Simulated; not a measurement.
Input (B2PLYP/def2-TZVPD):

Input:
```yaml
crystal:
  periodic: [false, false, false]
  atoms:
    - {symbol: O, position_ang: [-0.02442974, 0.65299425, 0.02901803]}
    - {symbol: O, position_ang: [0.02442974, -0.65299425, -0.02901803]}
    - {symbol: H, position_ang: [0.92959641, 0.94278890, -0.02174973]}
    - {symbol: H, position_ang: [-0.92959641, -0.94278890, 0.02174973]}
basis:
  gaussian:
    orbitals: def2-TZVPD
hamiltonian:
  xc: {name: B2PLYP}
total_charge: 1
magnetization: {spin_polarized: true, initial_magnetization: 1}
correlation: {electrons: outside_noble_gas}
```

Output:

```
Functional definition: B2PLYP
integrals: 0.05 GiB planned
659 factors; integrals over basis functions are off by at most 1.0e-3 eV
mean field: 0.31 GiB planned
mean field evaluation 1: about -4104.9445 eV, gradient 3.3e1 eV
mean field evaluation 2: about -4105.0296 eV, gradient 3.3e1 eV
mean field evaluation 4: about -4108.4751 eV, gradient 1.2e0 eV
mean field evaluation 8: about -4108.4873 eV, gradient 1.9e-2 eV
mean field evaluation 16: about -4108.4873 eV, gradient 7.8e-6 eV
mean field -4108.48729123 eV, -150.9841231201 hartree, gradient 7.8e-6 eV, S^2 0.759711; 0 other end points of the search recorded, 0 dependent functions left out
2 core orbitals not correlated
reference -4108.48738227 eV, -150.9841264655 hartree; 7, 6 occupied and 89, 90 virtual orbitals, 659 factors
second order -15.33936299 eV of doubles, -0.00000000 eV of singles
Total energy: -4112.62901027 eV, -151.1363284875 hartree
```
